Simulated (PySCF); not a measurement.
Compound: C4H4NO (charge -1).
InChI=1S/C4H5NO/c5-3-1-2-4-6/h2,4,6H,1H2/p-1/b4-2-

Torsions of this conformer, `[N:1]#[C:2][CH2:3]/[CH:4]=[CH:5]\[O-:6]`: C2–C3–C4–C5 -123°.

The closed-shell ground state was solved at several levels (PySCF, density fitting, gas phase, non-relativistic). Isolated species at its PBE0-D3(BJ)/def2-SVP geometry (one conformer only). No diffuse functions stand in pcJ-1, pcSseg-1 and pcSseg-2, which bears on an anion's orbital energies.

```csv
level,basis functions,total energy (Eh),HOMO (eV),LUMO (eV),gap (eV)
B3LYP/pcJ-1,202,-284.8233,-0.02,4.97,4.99
CAM-B3LYP/def2-SVPD,155,-284.4838,-1.80,5.10,6.90
B3LYP/pcSseg-2,272,-284.9339,-0.33,4.07,4.40
```

Question: Estimate the row for PBE0/pcSseg-1, a basis of 122 functions; the other rows only guide the guess.

Answer: Total energy -284.4491 Eh, HOMO -0.25 eV, LUMO 5.24 eV, gap 5.49 eV.

Question: Over all these levels, which gives the widest orbital gap and which the narrowest?

Answer: CAM-B3LYP/def2-SVPD (range-separated hybrid) has the widest, 6.90 eV, and B3LYP/pcSseg-2 (global hybrid, 20 % exact exchange) the narrowest, 4.40 eV. Functional and basis both differ between the two, so the spread mixes both effects.

Wall times with 10 atoms in the input: PBE0/pcSseg-1 NMR shielding, 7.1 s; B3LYP/pcJ-1 indirect spin-spin coupling, 18 s; TDDFT CAM-B3LYP/def2-SVPD, 23 s; B3LYP/pcSseg-2 NMR shielding, 24 s. They ran on one thread (processor not recorded). This isn't a like-for-like benchmark.
